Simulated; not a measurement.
A rate constant, worked out

An elementary step of BH$_{5}$S, closed shell (BH₃ + H₂S → BH₃S ([BH2][SH]) + H₂; B–H, H–S broken or loosened, B–S, H–H formed or tightened). The start structure is the complex of the reactants, bound by 0.63 eV, and the electronic barrier above it is 0.811 eV by CCSD(T) at an estimated basis limit (MP2 extrapolated from triple and quadruple zeta, plus CCSD(T) − MP2 in triple zeta). Computed with an electronic-structure code (basis: def2-TZVPP and def2-QZVPP); correlated methods freeze the cores. Extrapolation: Hartree–Fock as exp(−7.88 √X), correlation as X^−2.97. Harmonic wavenumbers at PBE0-D4/def2-TZVP, in cm⁻¹:

Start: 247, 433, 492, 563, 869, 942, 1103, 1148, 1156, 1215, 2470, 2550, 2580, 2685, 2697.

Saddle: 738i, 366, 535, 632, 874, 955, 1074, 1115, 1134, 1282, 1751, 2250, 2593, 2699, 2715.

(1) Work out the transition-state-theory rate constant at 900 K from these numbers alone (harmonic vibrations; rotation, path degeneracy and anharmonicity left out), and the Wigner tunnelling factor. Use 1 cm⁻¹ = 1.2398 × 10⁻⁴ eV and k_B = 8.617 × 10⁻⁵ eV/K.

The T1 diagnostic stays at or below 0.015.

Answers

(1) Zero-point energies, half the sums: start 21150/2 cm⁻¹ = 1.3111 eV; saddle, real modes only, 19975/2 cm⁻¹ = 1.2383 eV.
Barrier with zero-point energy: 0.811 + 1.2383 − 1.3111 = 0.7382 eV.
k_BT = 0.07756 eV, so the barrier is 9.52 k_BT.
Vibrational partition functions from the zero-point level, ln q = −Σ ln(1 − exp(−hν/k_BT)): start 4.250, saddle 3.181.
k = (k_BT/h) exp(ln q‡ − ln q) exp(−E0/k_BT), with log₁₀(k_BT/h in s⁻¹) = 13.27: log₁₀ k = 13.27 + (-1.069 − 9.52)/2.3026 = 8.67, so k ≈ 5 × 10^(8) s⁻¹.
Wigner factor: 1 + (hν‡/k_BT)²/24 = 1 + (1.18)²/24 = 1.06. A change of 1 kcal/mol (0.043 eV) in the barrier would change k by a factor of 1.7 at this temperature.

Labels in which every atom is bracketed show which atoms are joined, not bond orders.

For scale, one of the runs: CCSD(T)/def2-TZVPP, 143 basis functions, launched by `dft run in.yaml --threads 2 --pin off --events-out ev --progress --plain --max-ram 4352MiB`. Hardware: 2 CPU threads of an Arm Neoverse V2, shared host. Wall time 5.5 s; peak host memory 0.79 GiB.
